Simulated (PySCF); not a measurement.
Gas-phase reaction: Al2H6 + 6 F + 2 NH = 2 AlF3.NH3 + 2 H

Energies from PySCF, thermal terms from the rigid-rotor harmonic-oscillator model, ideal gas at 1 bar. † marks an energy on the PBE0/def2-TZVP geometry and frequencies; other levels use their own. 6-31G* has spherical d functions here. Open shells (unrestricted): F (multiplicity 2, electronic degeneracy 6), NH (multiplicity 3), H (multiplicity 2); the rest are closed-shell singlets. Spin-orbit splitting is ignored; it lowers the true energy and changes the entropy of F. B3LYP is the form with VWN-RPA correlation. Adducts (AlF3.NH3) have no counterpoise correction, and HF, PBE, BLYP, B3LYP and PBE0 lack dispersion. Al2H6, AlF3.NH3: computed as isolated molecules; such fragments, hydroxides, amides, oligomers or adducts are transient or little studied in the gas. The harmonic model lacks anharmonicity and excited electronic states, which grow with temperature; levels with a mode under 35 cm⁻¹ are left out. Soft modes under 120 cm⁻¹ make the harmonic entropy rough for AlF3.NH3. Warning, point group unlike the PBE0 one: AlF3.NH3 (PBE/def2-SVP).

| level | ΔE electronic, kJ | ΔH°(298 K), kJ | ΔS°(298 K), J/K | ΔG°(1400 K), kJ |
|---|---|---|---|---|
| B3LYP/6-31G* | -3622 | -3543 | -678 | -2584 |
| BLYP/def2-TZVP† | -3695 | -3617 | -669 | -2671 |
| HF/6-31G* | -2681 | -2596 | -683 | -1627 |
| PBE/def2-SVP | -3812 | -3737 | -698 | -2753 |
| PBE0/def2-QZVP† | -3679 | -3601 | -669 | -2655 |
ΔH° is lowest at PBE/def2-SVP and highest at HF/6-31G*. No reference value is set beside these.
